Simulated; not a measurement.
# Smallest direct gap on the k points sampled of 4H SiC at several levels of theory

No measured value is used here.

| level (code) | value (eV) | cell (Å³/atom) |
|---|---|---|
| LDA | 3.28 | 10.36 |
| PBE | 3.32 | 10.36 |
| PBE-D3(BJ) | 3.35 | 10.28 |
| r²SCAN | 3.75 | 10.36 |
| PBE0 | 5.07 | 10.36 |

At these levels the smallest gap is indirect and lower: LDA 2.15, PBE 2.20, PBE-D3(BJ) 2.23, r²SCAN 2.57, PBE0 3.95 eV. Computed values are for a static lattice.  Values are at the measured cell; PBE-D3(BJ) at the level's own equilibrium cell. Cutoffs and k meshes differ between the levels: PBE0's 9×9×4 mesh leaves out the M point, where the conduction band has its minimum, so its gaps can come out somewhat too high; the other levels' 12×12×4 mesh contains M. The program's density-functional and Hartree–Fock values are scalar-relativistic unless marked +SOC, with PAW data made under PBE.

The program is a quantum-chemistry and plane-wave code.
